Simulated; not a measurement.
Results of r²SCAN+rVV10 (PAW) for antifluorite Na₂Se.

Numerical settings: plane-wave cutoff 560 eV, 8×8×8 k mesh, Fermi–Dirac smearing 0.01 eV, scalar-relativistic PAW data made under PBE.

The direct gap at Γ against volume; x = 100 ln(V/25.633 Å³). One gap is withheld.

| V (Å³/atom) | x | gap (eV) |
|---|---|---|
| 24.095 | -6.19 | ? |
| 24.608 | -4.08 | 2.762 |
| 25.120 | -2.02 | 2.697 |
| 25.633 | 0.00 | 2.635 |
| 26.146 | 1.98 | 2.576 |
| 26.658 | 3.92 | 2.519 |
| 27.171 | 5.83 | 2.464 |

Task: Fit a straight line to the rows shown, give the volume deformation potential and predict the withheld gap.

Result: Means of the 6 rows: x̄ = 0.938, ȳ = 2.6088 eV. Σ(x − x̄)(y − ȳ) = -2.0646 and Σ(x − x̄)² = 68.720, so the slope is -0.0300 eV per unit of x, and dE_g/d ln V = -3.0 eV. At x = -6.19: 2.6088 + (-0.0300) × (-6.19 − (0.938)) = 2.823 eV. The run gives 2.830 eV, 0.007 eV above the line, as the curve bends the same way over all rows.

Spin–orbit coupling is not included.
